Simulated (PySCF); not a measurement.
Isomers of C5H8O.

All values: B3LYP/def2-SVPD (PySCF) at PBE0-D3(BJ)/def2-SVP geometries, gas phase, one conformer each. Core orbitals are frozen in the response; Δα² is half the sum of the squared differences of the principal polarisabilities.

(1) Rank by dipole moment, lowest first.
A. `[CH3:1][C:2](=[O:3])[CH:4]1[CH2:5][CH2:6]1` with C1–C2–C4–C5 -150°
B. `[CH2:1]1[CH2:2][C@@H:3]2[O:4][C@@H:5]2[CH2:6]1` with C6–C1–C2–C3 29°, C1–C2–C3–O4 45°, C2–C3–O4–C5 -99°, C3–O4–C5–C6 99°
C. `[CH3:1][O:2][C@@H:3]1[C@@H:4]2[CH2:5][C@H:6]12` with C1–O2–C3–C4 -77°
D. `[O:1]=[C:2]1[CH2:3][CH2:4][CH2:5][CH2:6]1` with O1–C2–C3–C4 168°, C2–C3–C4–C5 31°, C3–C4–C5–C6 -38°, C4–C5–C6–C2 31°

(2) Rank by polarisability anisotropy Δα, highest first.
A. `[CH2:1]1[CH2:2][C@@H:3]2[O:4][C@@H:5]2[CH2:6]1` with C6–C1–C2–C3 29°, C1–C2–C3–O4 45°, C2–C3–O4–C5 -99°, C3–O4–C5–C6 99°
B. `[CH3:1][C:2](=[O:3])[CH:4]1[CH2:5][CH2:6]1` with C1–C2–C4–C5 -150° (methyl cyclopropyl ketone)
C. `[CH3:1][O:2][C@@H:3]1[C@@H:4]2[CH2:5][C@H:6]12` with C1–O2–C3–C4 -77°
D. `[CH2:1]=[C:2]([CH3:3])[C:4]([CH3:5])=[O:6]` with C1–C2–C4–C5 1° (isopropenyl methyl ketone)
E. `[O:1]=[C:2]1[CH2:3][CH2:4][CH2:5][CH2:6]1` with O1–C2–C3–C4 168°, C2–C3–C4–C5 31°, C3–C4–C5–C6 -38°, C4–C5–C6–C2 31° (cyclopentanone)

(3) Rank by vertical ionisation energy (ΔSCF), lowest first.
A. `[CH2:1]1[CH2:2][C@@H:3]2[O:4][C@@H:5]2[CH2:6]1` with C6–C1–C2–C3 29°, C1–C2–C3–O4 45°, C2–C3–O4–C5 -99°, C3–O4–C5–C6 99°
B. `[O:1]=[C:2]1[CH2:3][CH2:4][CH2:5][CH2:6]1` with O1–C2–C3–C4 168°, C2–C3–C4–C5 31°, C3–C4–C5–C6 -38°, C4–C5–C6–C2 31°
C. `[CH2:1]=[C:2]([CH3:3])[C:4]([CH3:5])=[O:6]` with C1–C2–C4–C5 1° (isopropenyl methyl ketone)

Results:

(1) C (1.58 D), B (2.02 D), A (2.99 D), D (3.27 D).

(2) D (4.44 Å³), B (2.59 Å³), E (2.26 Å³), C (1.94 Å³), A (1.41 Å³).

(3) B (9.29 eV), C (9.48 eV), A (9.85 eV).

All values together:

```tsv
SMILES	μ (D)	HOMO (eV)	LUMO (eV)	α (Å³)	Δα (Å³)	ΔSCF removal energy (eV)
C=C(C)C(C)=O	2.91	-7.14	-1.87	9.77	4.44	9.48
C1C[C@@H]2O[C@@H]2C1	2.02	-7.41	0.50	8.69	1.41	9.85
CC(=O)C1CC1	2.99	-7.05	-0.72	9.22	2.59	9.45
O=C1CCCC1	3.27	-6.86	-0.86	8.94	2.26	9.29
CO[C@@H]1[C@@H]2C[C@@H]21	1.58	-7.10	0.58	9.05	1.94	9.33
```

Conformers: `[CH2:1]=[C:2]([CH3:3])[C:4]([CH3:5])=[O:6]` with C1–C2–C4–C5 1°; `[CH2:1]1[CH2:2][C@@H:3]2[O:4][C@@H:5]2[CH2:6]1` with C6–C1–C2–C3 29°, C1–C2–C3–O4 45°, C2–C3–O4–C5 -99°, C3–O4–C5–C6 99°; `[CH3:1][C:2](=[O:3])[CH:4]1[CH2:5][CH2:6]1` with C1–C2–C4–C5 -150°; `[O:1]=[C:2]1[CH2:3][CH2:4][CH2:5][CH2:6]1` with O1–C2–C3–C4 168°, C2–C3–C4–C5 31°, C3–C4–C5–C6 -38°, C4–C5–C6–C2 31°; `[CH3:1][O:2][C@@H:3]1[C@@H:4]2[CH2:5][C@H:6]12` with C1–O2–C3–C4 -77°.

**Question.** By how much does the ΔSCF value exceed −ε(HOMO) over the species that have both?

**Answer.** By 2.22 to 2.44 eV, 2.37 eV on average, over 5 species.

Time and hardware: 5 timed runs behind this (TDDFT B3LYP/def2-SVPD; inputs of 14 atoms) took 31 s to 1.7 min of wall time each (median 78 s), on one thread of Arm Neoverse V1 or Intel Xeon 6975P-C (where recorded). Some hosts were shared, so the times are rough.
